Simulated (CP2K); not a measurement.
# C2H3F+ (SMILES [CH2][CH+]F): MNDOD

Aim: the vertical electron affinity of C2H3F+ at MNDOD, from 2 runs. 

Program for the calculation: CP2K 2026.2.

## Step 1: The structure to begin with

C2H3F+: 6 atoms, total charge +1, spin state doublet. SMILES: `[CH2][CH+]F`. The coordinates come from a GFN2-xTB relaxation. This is one conformer, not always the lowest.

Bond lengths: C1–C2 1.360 Å, C2–F3 1.280 Å, C1–H4 1.096 Å, C1–H5 1.089 Å, C2–H6 1.105 Å. Angles: C1–C2–F3 124.7°, C1–C2–H6 122.0°, F3–C2–H6 113.2°, C2–C1–H4 122.0°, C2–C1–H5 122.1°, H4–C1–H5 115.8°.

## Step 2: Energy and gradient at MNDOD

molecule.xyz

```xyz
6

C     -0.480680     0.249980    -0.453480
C      0.478630    -0.197740     0.400480
F      0.828510    -1.422560     0.525540
H     -1.306900    -0.389170    -0.783880
H     -0.513400     1.283180    -0.797340
H      0.993850     0.476310     1.108680
```

molecule.inp

```
&GLOBAL
 PROJECT_NAME molecule
 RUN_TYPE ENERGY_FORCE
 PRINT_LEVEL MEDIUM
&END

&FORCE_EVAL
 METHOD Quickstep
 &DFT
  CHARGE 1
  MULTIPLICITY 2
  LSD T
  &QS
   METHOD MNDOD
   EPS_DEFAULT 1.0E-10
   &SE
    &COULOMB
     CUTOFF [angstrom] 50
     RC_RANGE [angstrom] 0
    &END
    &EXCHANGE
     CUTOFF [angstrom] 50
     RC_RANGE [angstrom] 0
    &END
   &END
  &END
  &POISSON
   PERIODIC NONE
   POISSON_SOLVER ANALYTIC
  &END
  &SCF
   SCF_GUESS ATOMIC
   EPS_SCF 1.0E-07
   MAX_SCF 150
   &DIAGONALIZATION
    ALGORITHM STANDARD
   &END
   &MIXING
    METHOD DIRECT_P_MIXING
    ALPHA 0.4
   &END
  &END
  &PRINT
   &MOMENTS
    PERIODIC F
    REFERENCE COM
    MAX_MOMENT 1
   &END
   &MO ON
    ENERGIES T
    OCCUPATION_NUMBERS T
    NDIGITS 6
    &EACH
     QS_SCF 0
    &END
    ADD_LAST NUMERIC
   &END
   &HIRSHFELD OFF
   &END
  &END
 &END
 &SUBSYS
  &CELL
   ABC 14.3 14.7 13.9
   PERIODIC NONE
  &END
  &TOPOLOGY
   COORD_FILE_NAME molecule.xyz
   COORD_FILE_FORMAT XYZ
   &CENTER_COORDINATES
   &END
  &END
 &END
 &PRINT
  &FORCES ON
  &END
 &END
&END
```

On the command line:

```console
$ OMP_NUM_THREADS=1 cp2k.psmp -i molecule.inp -o molecule.out
```

Standard output:

```text
CP2K| version string:                                       CP2K version 2026.2
[...]
 GLOBAL| Method name                                                        CP2K
[...]
 GLOBAL| Run type                                                   ENERGY_FORCE
[...]
                             - Atoms:                                          6
[...]
                             - Spherical basis functions:                     15
[...]
 Number of electrons:                                                          9
[...]
     1 P_Mix/Diag. 0.40E+00    0.0     0.40024615       -23.5037952241 -2.35E+01
[...]
    25 DIIS/Diag.  0.37E-07    0.0     0.00000002       -28.2021331636 -1.10E-13
  *** SCF run converged in    25 steps ***
  Core-core repulsion energy [eV]:                            873.98929019394802
  Core Hamiltonian energy [eV]:                             -1224.58661193983448
  Two-electron integral energy [eV]:                         -833.64349868692636
  Electronic energy [eV]:                                   -1641.40836128329761
  Total energy [eV]:                                         -767.41907108934959
  Atomic reference energy [eV]:                               775.82202037707509
  Heat of formation [kcal/mol]:                               193.77662933150117
[...]
 SE_DIPOLE| Moment [Debye]          1.59042664      -3.57439538       0.80945266
 SE_DIPOLE| Derivative [a.u.]       0.00000000       0.00000000       0.00000000
 ENERGY| Total FORCE_EVAL ( QS ) energy [hartree]            -28.202133163633569
 FORCES| Atomic forces [hartree/bohr]
 FORCES|   Atom     x               y               z               |f|
 FORCES|      1 -6.75626934E-02  2.27136774E-02 -5.46857123E-02   8.98396116E-02
 FORCES|      2  6.33528991E-02 -1.74074440E-02  6.09107067E-02   8.95919813E-02
 FORCES|      3  1.56566806E-03 -1.92091077E-02 -2.10537891E-03   1.93874638E-02
 FORCES|      4 -1.59752972E-03  3.73571540E-04 -5.00119757E-03   5.26342418E-03
 FORCES|      5 -1.02062242E-04  4.56293356E-03 -1.24349156E-03   4.73043874E-03
 FORCES|      6  4.34371822E-03  8.96636918E-03  2.12507364E-03   1.01872274E-02
 FORCES| Sum     6.66133815E-16 -9.71445147E-17 -1.11022302E-16
 FORCES| Total atomic force                                       6.82273602E-16
[...]
```

Wall time 0.44 s (1 thread of Arm Neoverse N1, shared host); peak memory 0.14 GiB.

## Step 3: Singlet neutral C2H3F

molecule.xyz is that of step 2.

job.inp

```
&GLOBAL
 PROJECT_NAME job
 RUN_TYPE ENERGY_FORCE
 PRINT_LEVEL MEDIUM
&END GLOBAL

&FORCE_EVAL
 METHOD Quickstep
 &DFT
  CHARGE 0
  MULTIPLICITY 1
  &QS
   METHOD MNDOD
   EPS_DEFAULT 1.0E-10
   &SE
    &COULOMB
     CUTOFF [angstrom] 50
     RC_RANGE [angstrom] 0
    &END COULOMB
    &EXCHANGE
     CUTOFF [angstrom] 50
     RC_RANGE [angstrom] 0
    &END EXCHANGE
   &END SE
  &END QS
  &POISSON
   PERIODIC NONE
   POISSON_SOLVER ANALYTIC
  &END POISSON
  &SCF
   SCF_GUESS ATOMIC
   EPS_SCF 1.0E-07
   MAX_SCF 40
   &OT ON
    MINIMIZER DIIS
    PRECONDITIONER FULL_ALL
   &END OT
   &OUTER_SCF
    EPS_SCF 1.0E-07
    MAX_SCF 10
   &END OUTER_SCF
  &END SCF
  &PRINT
   &MOMENTS
    PERIODIC F
    REFERENCE COM
    MAX_MOMENT 1
   &END MOMENTS
   &MO_CUBES
    NLUMO 5
    NHOMO -1
    WRITE_CUBE F
   &END MO_CUBES
   &HIRSHFELD OFF
   &END HIRSHFELD
  &END PRINT
 &END DFT
 &SUBSYS
  &CELL
   ABC [angstrom] 14.3 14.7 13.9
   PERIODIC NONE
  &END CELL
  &TOPOLOGY
   COORD_FILE_NAME molecule.xyz
   COORD_FILE_FORMAT XYZ
   &CENTER_COORDINATES
   &END CENTER_COORDINATES
  &END TOPOLOGY
 &END SUBSYS
 &PRINT
  &FORCES ON
  &END FORCES
 &END PRINT
&END FORCE_EVAL
```

On the command line:

```console
$ OMP_NUM_THREADS=1 cp2k.psmp -i job.inp > job.out 2>&1
```

Standard output:

```text
CP2K| version string:                                       CP2K version 2026.2
[...]
 GLOBAL| Method name                                                        CP2K
[...]
 GLOBAL| Run type                                                   ENERGY_FORCE
[...]
                             - Atoms:                                          6
[...]
                             - Spherical basis functions:                     15
[...]
 Number of electrons:                                                         18
[...]
     1 OT DIIS     0.15E+00    0.0     0.46965320       -25.5029070021 -2.55E+01
[...]
     5 OT DIIS     0.15E+00    0.0     0.00000003       -28.5539379402 -7.00E-13
  *** SCF run converged in     5 steps ***
  Core-core repulsion energy [eV]:                            873.98929019394802
  Core Hamiltonian energy [eV]:                             -1265.61499722494091
  Two-electron integral energy [eV]:                         -770.73291775140899
  Electronic energy [eV]:                                   -1650.98145610064512
  Total energy [eV]:                                         -776.99216590669732
  Atomic reference energy [eV]:                               775.82202037707509
  Heat of formation [kcal/mol]:                               -26.98419909408885
[...]
 SE_DIPOLE| Moment [Debye]          0.38448121      -1.41954565      -0.01986803
 SE_DIPOLE| Derivative [a.u.]       0.00000000       0.00000000       0.00000000
 *** WARNING in qs_scf_post_se.F:140 :: Printing of MO cube files not ***
 *** implemented for Semi-Empirical method.                           ***
 ENERGY| Total FORCE_EVAL ( QS ) energy [hartree]            -28.553937940186437
 FORCES| Atomic forces [hartree/bohr]
 FORCES|   Atom     x               y               z               |f|
 FORCES|      1 -5.92585387E-03 -4.92899010E-03  5.34842357E-03   9.38170145E-03
 FORCES|      2 -1.67757459E-02  7.04468113E-02 -6.11265052E-03   7.26742277E-02
 FORCES|      3  1.12400965E-02 -7.10421133E-02  1.12991691E-02   7.28079175E-02
 FORCES|      4  9.96164833E-03  2.31601595E-03 -1.01779162E-02   1.44287333E-02
 FORCES|      5 -4.52408642E-03 -1.09045729E-03  8.26566717E-03   9.48565806E-03
 FORCES|      6  6.02394136E-03  4.29873338E-03 -8.62269309E-03   1.13630020E-02
 FORCES| Sum     7.77156117E-16 -4.44089210E-16 -3.33066907E-16
 FORCES| Total atomic force                                       9.55049958E-16
[...]
```

It took 0.87 s on 1 thread of Arm Neoverse N1, shared host; peak memory 0.14 GiB.

## Step 4: What came out

At MNDOD:

| quantity | value |
| --- | --- |
| doublet C2H3F+: total energy | -28.20213 Eh |
| doublet C2H3F+: HOMO energy (highest over α and β) | -18.30 eV |
| doublet C2H3F+: heat of formation at this unrelaxed shape | 193.8 kcal/mol |
| doublet C2H3F+: largest force on an atom | 4.620 eV/Å |
| singlet neutral C2H3F: total energy | -28.55394 Eh |
| singlet neutral C2H3F: dipole moment | 1.47 D |
| singlet neutral C2H3F: heat of formation at this unrelaxed shape | -27.0 kcal/mol |
| singlet neutral C2H3F: largest force on an atom | 3.744 eV/Å |
| vertical electron affinity (to the singlet neutral) | 9.573 eV |

At fixed nuclei the extra electron is bound by 9.57 eV (924 kJ/mol). The largest force (doublet C2H3F+) is 4.62 eV/Å: the shape isn't a stationary point for this species at this level. 
